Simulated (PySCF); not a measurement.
## Worked example for isobutane: deprotonation at atom C2

Structure: `CC(C)C` (C4H10). Atom numbers as in the mapped SMILES `[CH3:1][CH:2]([CH3:3])[CH3:4]`.

Energies: PBE0-D3(BJ)/ma-def2-TZVP (PySCF, density fitting, integration grid level 2) on PBE0-D3(BJ)/ma-def2-SVP structures. Zero-point and thermal terms (298.15 K, 1 bar) come from unscaled PBE0-D3(BJ)/ma-def2-SVP harmonic frequencies, with soft modes damped to free rotors in the entropy.

Step: `CC(C)C` → `C[C-](C)C` + H⁺.

```jsonl
{"species": "CC(C)C", "charge": "0", "multiplicity": "1", "E / Eh": "-158.315608"}
{"species": "C[C-](C)C", "charge": "-1", "multiplicity": "1", "E / Eh": "-157.645967"}
```

Thermal terms, products less reactant: Δ(H − E) = -40.87 kJ/mol, Δ(G − E) = -72.20 kJ/mol (the bare proton has no electronic energy, H = 5/2 RT). 1 Eh = 2625.50 kJ/mol.

Question: What are ΔE, ΔH and ΔG of this step?

Answer: ΔE = 0.669641 Eh = 1758.14 kJ/mol; ΔH = 1717.3 kJ/mol; ΔG = 1685.9 kJ/mol, all in the gas phase at 298.15 K and 1 bar. The digits show the arithmetic; the method itself can be off by 10 kJ/mol or more.

Known limits: `C[C-](C)C` holds its electron weakly or not at all, so its value hangs on the basis.

Timing: 3 timed runs behind this (inputs of 13 to 14 atoms) needed 10 s to 13 min of wall time each, on one thread of Arm Neoverse V2. The hosts were shared with other jobs, which can slow a run.
